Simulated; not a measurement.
`C/C(O)=C/Cl`. Charge 0, multiplicity 1. All single points use the PBE0-D4/def2-TZVP geometry. It is one conformer, not always the lowest.

```xyz
10

C    -0.378   -1.287    0.008
C    -0.155    0.181    0.036
O    -1.280    0.881    0.269
C     1.040    0.742   -0.152
Cl    1.224    2.460   -0.106
H    -1.101   -1.541   -0.770
H    -0.790   -1.621    0.964
H     0.552   -1.820   -0.183
H    -1.054    1.822    0.272
H     1.942    0.182   -0.338
```

(1) What is the dipole moment at PBE/def2-TZVPP? (Estimate.)

(2) And with r2SCAN, B3LYP, ωB97M-V? (An estimate is asked.)

(3) Give the Mulliken charges with PBE, B3LYP, r2SCAN in def2-TZVPP. (An estimate is asked.)

## Answers

(1) The calculation gave: 1.07 D, with components (0.09, -1.07, -0.06) D in this frame, pointing from negative to positive charge.

(2) The program gave: r2SCAN 1.20 D, B3LYP 1.16 D, ωB97M-V 1.19 D.

(3) The program gave:
```tsv
atom	PBE	B3LYP	r2SCAN
C1	-0.21	-0.21	-0.09
C2	0.10	0.13	0.12
O3	-0.25	-0.29	-0.31
C4	-0.07	-0.08	-0.04
Cl5	-0.12	-0.13	-0.15
H6	0.10	0.10	0.06
H7	0.10	0.10	0.06
H8	0.08	0.08	0.05
H9	0.19	0.19	0.21
H10	0.10	0.11	0.09
```

B3LYP here is the variant with VWN-RPA as its local correlation; programs differ in this.

Wall-clock times of runs on this molecule (10 atoms): PBE0-D4/def2-TZVPP single point, 1.9 s; B97M-V/def2-TZVPP single point, 4.4 s; wB97M-V/def2-TZVPP single point, 6 s; PBE0-D4/def2-TZVP relaxation, 14 s; PBE0-D4/def2-TZVP vibrational analysis, 89 s. They ran on 4 threads of Intel Xeon 6975P-C. The hosts were shared with other jobs. The program was a development build.
